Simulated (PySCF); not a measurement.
Gas-phase reaction: 2 (CH3)2SiF2 + 3 C2H2 (acetylene) = CH3SiF3 + 3 C3H4 (cyclic) + SiH3F

Method: PySCF energies plus ideal-gas RRHO corrections (1 bar). † marks an energy on the PBE0/def2-TZVP geometry and frequencies; other levels use their own. MP2 and CCSD(T) freeze the core. 6-31G* has spherical d functions here. All species are closed-shell singlets. B3LYP is the form with VWN-RPA correlation. MP2 isn't extrapolated to the basis-set limit; its ΔH°(298 K) is 324.7 kJ in def2-SVP and 377.6 kJ in def2-TZVPP. CCSD(T) isn't extrapolated to the basis-set limit. The harmonic model lacks anharmonicity and excited electronic states, which grow with temperature; levels with a mode under 35 cm⁻¹ are left out. Internal rotation in (CH3)2SiF2, CH3SiF3 is treated as a harmonic vibration of one conformer, which makes the entropy rough.

| level | ΔE electronic, kJ | ΔH°(298 K), kJ | ΔS°(298 K), J/K | ΔG°(1000 K), kJ |
|---|---|---|---|---|
| B3LYP/def2-TZVP† | 360 | 356 | 4 | 373 |
| CCSD(T)/def2-SVP† | 324 | 319 | 4 | 337 |
| HF/6-31G* | 372 | 368 | 10 | 380 |
| MP2/def2-SVP† | 329 | 325 | 4 | 342 |
| PBE/def2-TZVP† | 303 | 298 | 4 | 316 |
| PBE0/def2-QZVP† | 306 | 301 | 4 | 318 |
| PBE0/def2-TZVP | 301 | 296 | 4 | 314 |
| r2SCAN/def2-TZVP† | 340 | 335 | 4 | 353 |
| ωB97X-V/def2-TZVP† | 326 | 322 | 4 | 339 |
ΔH° is lowest at PBE0/def2-TZVP and highest at HF/6-31G*. No reference value is set beside these.
